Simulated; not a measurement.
Spin states of [AlF3]+, started from a rough parent molecule geometry. Each multiplicity (2, 4) was relaxed separately from this start (or a copy with other small noise):

```xyz
4

Al     0.0106     0.0086     0.0076
F     -1.4027    -0.8625     0.0170
F     -0.0018     1.5294    -0.6168
F      1.3939    -0.6756     0.5921
```

Charge 1. Energies are electronic, without zero-point terms. Only these multiplicities were tried. The multiplicity alone is fixed; the spatial state is the one that the search reached.

Task: Which multiplicity is lowest with r2SCAN/def2-TZVP (unrestricted), and by how much?

Result: Doublet < quartet. The doublet lies lowest; the quartet follows 114.8 kcal/mol above it.

| state | ΔE (kcal/mol) | <S²> | point group | bonding | Hessian |
|---|---|---|---|---|---|
| doublet | 0.0 | 0.76 | D3h | same bonds, trigonal planar | minimum |
| quartet | 114.8 | 3.76 | Cs | same bonds, pyramidal, angles summing to 228° | minimum |

- doublet: distances Al1–F2 1.654 Å, Al1–F3 1.654 Å, Al1–F4 1.654 Å; angles at Al1 120, 120, 120°.
- quartet: distances Al1–F2 1.805 Å, Al1–F3 1.866 Å, Al1–F4 1.805 Å; angles at Al1 66, 66, 97°.
